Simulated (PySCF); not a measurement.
PySCF input:

```python
from pyscf import gto, scf, dft

mol = gto.M(
    atom='''
    C     0.00338377    0.10886783    0.55856994
    C    -0.00493192    1.40362732   -0.22443988
    C     0.00154860   -1.23332597   -0.22868881
    H    -0.86721713    0.06866735    1.23737251
    H     0.88297494    0.07298702    1.22592807
    H     0.00802955   -2.13036317    0.42385519
    H     0.88047196    1.44474346   -0.88717900
    H    -0.89911906    1.44035123   -0.87554232
    H    -0.88326491   -1.28787415   -0.87278214
    H     0.87812193   -1.28352684   -0.88429978
    ''',
    basis='def2-tzvpd',
    charge=-1,
    spin=0,
    verbose=4,
)

mf = dft.RKS(mol, xc='m062x').density_fit(auxbasis='def2-universal-jkfit')
mf.grids.level = 4
mf.conv_tol = 1e-9
mf.max_cycle = 100
mf.max_memory = 1500
mf.kernel()
if not mf.converged:
    mf = mf.newton()
    mf.kernel(mf.make_rdm1())
mf.analyze()
```

### Question
Predict the final energy.

### Answer
-118.43406 Eh (M06-2X/def2-TZVPD).

It need not be the lowest isomer of its formula. Whether it binds its extra electron was not tested at this geometry.
